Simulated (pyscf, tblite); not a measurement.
## Routes from H₂S + CH₃•

Candidate steps break at most two bonds and form at most two. Each was searched with GFN2-xTB (tblite) first. Optimised with ωB97X-D3(BJ)/def2-SVP in PySCF. MP2 and CC: frozen core, UHF for open shells. ΔMP2 is the change of the MP2 total energy from the triple- to the quadruple-zeta basis. Energies: CCSD(T)/def2-TZVPP + ΔMP2(QZVPP), kcal/mol, from the separated reactants, doublet surface.

```json
[
 {"products": "SH• + CH₄", "type": "hydrogen abstraction", "ΔE‡": "3.6", "ΔE": "-16.8", "ΔG‡ 298 K": "11.2", "ΔG‡ 900 K": "27.0", "ν‡ (cm⁻¹)": "590i"},
 {"products": "H₃C–SH + H•", "type": "substitution at S", "ΔE‡": "19.9", "ΔE": "+16.9", "ΔG‡ 298 K": "29.3", "ΔG‡ 900 K": "47.7", "ν‡ (cm⁻¹)": "696i"}
]
```

Candidates for which no direct saddle was found, with how the search ended (this doesn't prove that none exists):
- H₃C–S• + H₂: saddle search did not converge
- •H₂C–SH + H₂: search ended on a saddle between other species

Plain bond fissions and candidates not yet searched are not listed, and one of them may be faster. Each barrier is that of the saddle found; lower ones may exist. The CCSD(T) − MP2 part came from the unnamed code, without density fitting, on the same reference. Left out: orbital degeneracy and the spin-orbit lowering of SH.
